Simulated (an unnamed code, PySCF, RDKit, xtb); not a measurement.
**Solving CS+, step by step**

Only the formula CS+ is given (charge +1, odd number of electrons). Aim: find the structure of lowest free energy at 298.15 K, then its properties.

Plan: many cheap relaxations first (GFN2-xTB), then density-functional screening, relaxation at B3LYP-D3(BJ)/def2-SVP, vibrations and a final energy. The numbers are computed, not measured.

## (1) Candidates

A program enumerates the bonding patterns with one Lewis structure each (two rings at most, one unusual centre or charged pair), with their diastereomers. O–O, O–halogen and N–halogen bonds and N–N–N chains are not drawn. That gives 1 candidate.

```
label    SMILES     spin
 c529  [C]#[S+]  doublet
```

Candidates are built by distance geometry, with a force field where one applies, in up to four conformers (letters a to d). 2 starts with atoms placed at random are added, to find patterns that the rules miss.

## (2) Search with GFN2-xTB

All 3 starts are relaxed the same way. One of them, c765 (atoms placed at random), in full:

The input, start.xyz:

```xyz
2
c765
C     -0.044850    -0.141190     0.748660
S      1.138490     0.631520    -0.750340
```

Run with:

```bash
$ xtb start.xyz --gfn 2 --opt --chrg 1 --uhf 1
```

Log, cut to the lines that bear on the results:

```text
* xtb version 6.7.1
[...]
          :  # basis functions                  14          :
[...]
          :  # electrons                         9          :
[...]
          :  Hamiltonian                  GFN2-xTB          :
[...]
          :  net charge                          1          :
          :  unpaired electrons                  1          :
[...]
   *** convergence criteria satisfied after 27 iterations ***
[...]
   *** GEOMETRY OPTIMIZATION CONVERGED AFTER 8 ITERATIONS ***
[...]
   *** convergence criteria satisfied after 3 iterations ***
[...]
         ::                     SUMMARY                     ::
         :::::::::::::::::::::::::::::::::::::::::::::::::::::
         :: total energy              -4.682475399357 Eh    ::
         :: gradient norm              0.000174115658 Eh/a0 ::
         :: HOMO-LUMO gap              3.570190135240 eV    ::
         ::.................................................::
         :: SCC energy                -4.752392892033 Eh    ::
         :: -> isotropic ES            0.150230405364 Eh    ::
         :: -> anisotropic ES         -0.005909078254 Eh    ::
         :: -> anisotropic XC          0.003665325712 Eh    ::
         :: -> dispersion             -0.000503557175 Eh    ::
         :: repulsion energy           0.069917492676 Eh    ::
         :: add. restraining           0.000000000000 Eh    ::
         :: total charge               1.000000000105 e     ::
         :::::::::::::::::::::::::::::::::::::::::::::::::::::
[...]
         5        1.0000           -0.7316907             -19.9103 (HOMO)
         6                         -0.6004886             -16.3401 (LUMO)
[...]
     #   Z          covCN         q      C6AA      α(0)
     1   6          0.976     0.051    34.370     9.845
     2  16          0.976     0.949   106.605    17.463
[...]
     #   Z sym  total        # sym  WBO       # sym  WBO       # sym  WBO
 ---------------------------------------------------------------------------
     1   6      3.043 --     2      3.043
     2  16      3.043 --     1      3.043
 ---------------------------------------------------------------------------
[...]
molecular dipole:
                 x           y           z       tot (Debye)
 q only:        1.756       0.935      -0.917
   full:        1.709       0.905      -0.858       5.377
molecular quadrupole (traceless):
[...]
          | TOTAL ENERGY               -4.682475399357 Eh   |
          | GRADIENT NORM               0.000174115658 Eh/α |
          | HOMO-LUMO GAP               3.570190135240 eV   |
           -------------------------------------------------
[...]
```

## (3) Distinct minima at GFN2-xTB

3 of the 3 relaxations converged; 2 ended on a minimum already found. 1 distinct structure remains:

```csv
label,start,SMILES after,spin,energy (kcal/mol)
c529a,drawn and random,[C]#[S+],doublet,0.0
```

GFN2-xTB has no spin polarisation, so it can't rank spin states and is rough for open shells.

## (4) Single points on the low minima

A choice of the minima (the low ones first, few conformers of a pattern, up to a cap) and the lowest that fell apart get a single point at r2SCAN-D4/def2-SVP on the tight-binding geometry, and one at HF/STO-3G for comparison. The first, c529a:

The input, input.yaml:

```yaml
crystal:
  periodic: [false, false, false]
  atoms:
    - {symbol: C, position_ang: [-3.740396, -3.957171, 3.230123]}
    - {symbol: S, position_ang: [-4.260978, -3.889111, 1.842470]}
basis:
  gaussian:
    orbitals: def2-SVP
total_charge: 1
magnetization:
  spin_polarized: true
  initial_magnetization: 1
hamiltonian:
  xc: {name: r2SCAN}
  dispersion: d4
scf:
  lower_state_search: off
```

Run with:

```bash
$ dft run input.yaml --threads 1 --pin off --max-ram 2610MiB --events-out events.jsonl --progress --plain --runs-dir runs
```

Log, cut to the lines that bear on the results:

```text
Warning: RAYON_NUM_THREADS=1 ignored (pool sized by the plan → 1); use --threads N
Functional definition: r2SCAN
  name "r2SCAN"
[...]
363 factors; their error is unknown
[...]
mean field -11852.99784332 eV, -435.5896364914 hartree, gradient 4.7e-7 eV, S^2 0.825105; 0 other end points of the search recorded, 0 dependent functions left out
reference -11852.99784819 eV, -435.5896366704 hartree; 11, 10 occupied and 21, 22 virtual orbitals, 363 factors
Total energy: -11853.00172034 eV, -435.5897789693 hartree
Checks for a lower state left out: stability, starts, cluster_reference, orbital_swaps, neighbouring_geometries, increment
```

Run time: 0.95 s. Hardware: 1 thread of Arm Neoverse V1, shared host.

Relative energies in kcal/mol, each column from its lowest structure that stays in one piece:

```
label    SMILES     spin  GFN2-xTB  HF/STO-3G  r2SCAN-D4/def2-SVP
c529a  [C]#[S+]  doublet       0.0        0.0                 0.0
```

## (5) Relaxing the best candidates

1 candidate is relaxed at B3LYP-D3(BJ)/def2-SVP (chosen among the lowest in one piece). The first, c529a:

Changes to input.yaml since step 4:

```diff
@@ -13,5 +13,5 @@
 hamiltonian:
-  xc: {name: r2SCAN}
-  dispersion: d4
-scf:
-  lower_state_search: off
+  xc: {name: B3LYP}
+  dispersion: d3bj
+relax:
+  f_tol: 0.003
```

Run with:

```bash
$ dft run input.yaml --threads 1 --pin off --max-ram 2610MiB --events-out events.jsonl --progress --plain --runs-dir runs
```

Log, cut to the lines that bear on the results:

```text
Warning: RAYON_NUM_THREADS=1 ignored (pool sized by the plan → 1); use --threads N
[...]
Functional definition: B3LYP
  name "B3LYP"
[...]
335 factors; integrals over basis functions are off by at most 1.9e-4 eV
[...]
mean field -11854.72450468 eV, -435.6530901262 hartree, gradient 3.8e-5 eV, S^2 0.787429; 0 other end points of the search recorded, 0 dependent functions left out
[...]
reference -11854.72465005 eV, -435.6530954684 hartree; 11, 10 occupied and 21, 22 virtual orbitals, 335 factors
relax step   1: F+E_penalty+E_count = -11854.77496320 eV  Δ(F+E_penalty+E_count) = +0.000e0 eV  max|allowed force component| = 8.070e-1 eV/Å  Δτ_max = 0.0000 Å  (29 SCF iters, accepted)
[...]
relax step   3: F+E_penalty+E_count = -11854.78038350 eV  Δ(F+E_penalty+E_count) = -1.081e-3 eV  max|allowed force component| = 9.454e-3 eV/Å  Δτ_max = 0.0028 Å  (31 SCF iters, accepted)
[...]
relax step   4: F+E_penalty+E_count = -11854.78038428 eV  Δ(F+E_penalty+E_count) = -7.830e-7 eV  max|allowed force component| = 8.117e-5 eV/Å  Δτ_max = 0.0001 Å  (25 SCF iters, accepted)
335 factors; integrals over basis functions are off by at most 2.0e-4 eV
mean field -11854.72993216 eV, -435.6532895822 hartree, gradient 8.8e-6 eV, S^2 0.790090; 1 other end points of the search recorded, 0 dependent functions left out
[...]
reference -11854.73007760 eV, -435.6532949272 hartree; 11, 10 occupied and 21, 22 virtual orbitals, 335 factors
Total energy: -11854.78052973 eV, -435.6551490086 hartree
Atom 0 at    -3.738163    -3.957463     3.236075 Å, force     0.000030    -0.000004     0.000081 eV/Å
Atom 1 at    -4.263211    -3.888819     1.836518 Å, force    -0.000030     0.000004    -0.000081 eV/Å
Dipole moment:     0.052990    -0.006928     0.141250 e Å
```

It took 3.6 s on 1 thread of Arm Neoverse V1, shared host.

Energy change by step (eV): 0.0000, -0.0043, -0.0054, -0.0054.

After the run. Bond lengths: C1–S2 1.496 Å.

## (6) After refinement

| label | spin | r2SCAN-D4/def2-SVP (kcal/mol) | B3LYP-D3(BJ)/def2-SVP, relaxed (kcal/mol) | time |
| --- | --- | --- | --- | --- |
| c529a | doublet | 0.0 | 0.0 | 3.6 s |

## (7) Harmonic analysis of the finalists

The lowest few in one piece go on as finalists. Harmonic vibrations at B3LYP-D3(BJ)/def2-SVP test each finalist and give the zero-point energy and the thermal terms. The first, c529a:

The input, input.yaml:

```yaml
crystal:
  periodic: [false, false, false]
  atoms:
    - {symbol: C, position_ang: [0.000000, 0.000000, -0.748189]}
    - {symbol: S, position_ang: [0.000000, 0.000000, 0.748189]}
basis:
  gaussian: {orbitals: def2-SVP}
total_charge: 1
magnetization: {spin_polarized: true, initial_magnetization: 1}
hamiltonian: {xc: {name: B3LYP}, dispersion: d3bj}
scf: {lower_state_search: "off"}
phonons: {}
```

Run with:

```bash
$ dft run input.yaml --threads 1 --pin off --max-ram 2610MiB --events-out events.jsonl --progress --plain --runs-dir runs
```

Log, cut to the lines that bear on the results:

```text
Warning: RAYON_NUM_THREADS=1 ignored (pool sized by the plan → 1); use --threads N
[... 2 set-up lines as earlier in the session ...]
[...]
335 factors; integrals over basis functions are off by at most 2.0e-4 eV
[...]
mean field -11854.72993216 eV, -435.6532895823 hartree, gradient 1.2e-6 eV, S^2 0.790090; 0 other end points of the search recorded, 0 dependent functions left out
[...]
reference -11854.73007760 eV, -435.6532949273 hartree; 11, 10 occupied and 21, 22 virtual orbitals, 335 factors
[...]
335 factors; integrals over basis functions are off by at most 2.0e-4 eV
mean field -11854.72993216 eV, -435.6532895823 hartree, gradient 3.5e-7 eV, S^2 0.790091; 0 other end points of the search recorded, 0 dependent functions left out
[...]
reference -11854.73007760 eV, -435.6532949273 hartree; 11, 10 occupied and 21, 22 virtual orbitals, 335 factors
[...]
335 factors; integrals over basis functions are off by at most 2.0e-4 eV
[...]
mean field -11854.72973075 eV, -435.6532821805 hartree, gradient 1.2e-6 eV, S^2 0.790641; 0 other end points of the search recorded, 0 dependent functions left out
[...]
reference -11854.72987621 eV, -435.6532875261 hartree; 11, 10 occupied and 21, 22 virtual orbitals, 335 factors
[...]
335 factors; integrals over basis functions are off by at most 2.0e-4 eV
mean field -11854.72972594 eV, -435.6532820038 hartree, gradient 1.1e-6 eV, S^2 0.789549; 0 other end points of the search recorded, 0 dependent functions left out
[...]
reference -11854.72987137 eV, -435.6532873482 hartree; 11, 10 occupied and 21, 22 virtual orbitals, 335 factors
Total energy: -11854.78052973 eV, -435.6551490087 hartree
Atom 0 at     0.000000     0.000000    -0.748189 Å, force     0.000000    -0.000000    -0.000036 eV/Å
Atom 1 at     0.000000     0.000000     0.748189 Å, force    -0.000000     0.000000     0.000036 eV/Å
Dipole moment:     0.000000    -0.000000    -0.151022 e Å
Vibrations: 1424.75 cm⁻¹, zero-point energy 0.088323 eV
Checks for a lower state left out: stability, starts, cluster_reference, orbital_swaps, neighbouring_geometries, increment
```

Run time: 6.3 s. Hardware: 1 thread of Arm Neoverse V1, shared host.

## (8) Zero-point energy and free-energy terms

At 298.15 K and 1 atm, ideal gas, rigid rotor and harmonic oscillator:

```csv
label,SMILES,spin,point group,lowest mode (cm⁻¹),zero-point (kcal/mol),G − E (kcal/mol)
c529a,[C]#[S+],doublet,C∞v,1425,2.0,-11.3
```

## (9) The final energy

Each finalist gets a single point at CCSD(T)/def2-TZVPP.

c529a, CCSD(T)/def2-TZVPP:

The input, input.yaml:

```yaml
crystal:
  periodic: [false, false, false]
  atoms:
    - symbol: C
      position_ang: [0.000000, 0.000000, -0.748189]
    - symbol: S
      position_ang: [0.000000, 0.000000, 0.748189]
basis:
  gaussian: {orbitals: def2-TZVPP}
total_charge: 1
magnetization: {spin_polarized: true, initial_magnetization: 1}
correlation: {method: ccsd_t, frozen_orbitals: {S: 5, C: 1}}
scf: {omitted_lower_state_checks: [cluster_reference]}
```

Run with:

```bash
$ dft run input.yaml --threads 1 --pin off --max-ram 2610MiB --events-out events.jsonl --progress --plain --runs-dir runs
```

Log, cut to the lines that bear on the results:

```text
Warning: RAYON_NUM_THREADS=1 ignored (pool sized by the plan → 1); use --threads N
Functional definition: HF
  name "HF"
[...]
437 factors; integrals over basis functions are off by at most 1.2e-3 eV
[...]
mean field -11836.60336051 eV, -434.9871503607 hartree, gradient 3.1e-6 eV, S^2 1.491544; 10 other end points of the search recorded, 0 dependent functions left out
6 core orbitals not correlated: weight in the atoms' cores, before any rotation towards them, 1.000 or more for the frozen orbitals, at most 0.000 for the correlated occupied ones
reference -11836.60336051 eV, -434.9871503607 hartree; 5, 4 occupied and 62, 63 virtual orbitals, 437 factors
second order -5.98170936 eV of doubles, -0.00000000 eV of singles
cycle   1  -6.42142767 eV  change   -4.4e-1 eV  update   1.1e-1
[...]
cycle  15  -7.35878096 eV  change    5.0e-6 eV  update   1.6e-6
perturbative correction -0.48694610 eV, -0.0178949390 hartree
Total energy: -11844.44908757 eV, -435.2754755122 hartree
Checks for a lower state left out: cluster_reference
```

It took 4.5 s on 1 thread of Arm Neoverse V1, shared host.

The reference is strongly spin-contaminated for c529a (⟨S²⟩ 1.49), so the correlated energies there are unreliable.

## (10) The ranking

Energies in kcal/mol from c529a; G adds the thermal terms to the CCSD(T)/def2-TZVPP energy. The columns left of the relaxed level are at the tight-binding geometries.

```csv
label,SMILES,spin,GFN2-xTB,HF/STO-3G,r2SCAN-D4/def2-SVP,B3LYP-D3(BJ)/def2-SVP,HF/def2-TZVPP,MP2/def2-TZVPP,CCSD(T)/def2-TZVPP,G,share at equilibrium,T1
c529a,[C]#[S+],doublet,0.0,0.0,0.0,0.0,0.0,0.0,0.0,0.0,100.0 %,0.092
```

Lowest found: c529a, `[C]#[S+]`, a doublet of point group C∞v. Bond lengths: C1–S2 1.496 Å.

```xyz
2

C     0.0000    0.0000   -0.7482
S     0.0000    0.0000    0.7482
```

(Part 1 of 2 ends here.)
